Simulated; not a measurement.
Cubic perovskite KNbO3 (cubic high-temperature phase) was calculated with HSE06 (PAW).

Settings: plane-wave cutoff 460 eV, 6×6×6 k mesh, Fermi–Dirac smearing 0.01 eV, no spin polarisation, scalar-relativistic PAW data made under PBE.

Cell (relaxed at this level):

```yaml
crystal:
  lattice:
    - [3.98114, 0.00000, 0.00000]
    - [0.00000, 3.98114, 0.00000]
    - [0.00000, 0.00000, 3.98114]
  atoms:
    - { symbol: K, position: [0.00000, 0.00000, 0.00000] }
    - { symbol: Nb, position: [0.50000, 0.50000, 0.50000] }
    - { symbol: O, position: [0.50000, 0.00000, 0.50000] }
    - { symbol: O, position: [0.00000, 0.50000, 0.50000] }
    - { symbol: O, position: [0.50000, 0.50000, 0.00000] }
```

Problem. Estimate the bulk modulus B0, band gap, smallest direct gap on the k points sampled and pressure derivative B′ of the bulk modulus that the calculation returns.

Solution. 
* **bulk modulus B0**: 202 GPa
* **band gap**: 2.86 eV (on the SCF k mesh)
* **smallest direct gap on the k points sampled**: 3.56 eV
* **pressure derivative B′ of the bulk modulus**: 4.4

Note: the relaxation could not lower the start's symmetry, so the cell can be a saddle point above a distorted one.

Spin–orbit coupling is not included.

Static lattice: no zero-point or thermal effects.

Cost on a shared machine: around 10 core-minutes (rough).

The program is an electronic-structure code.
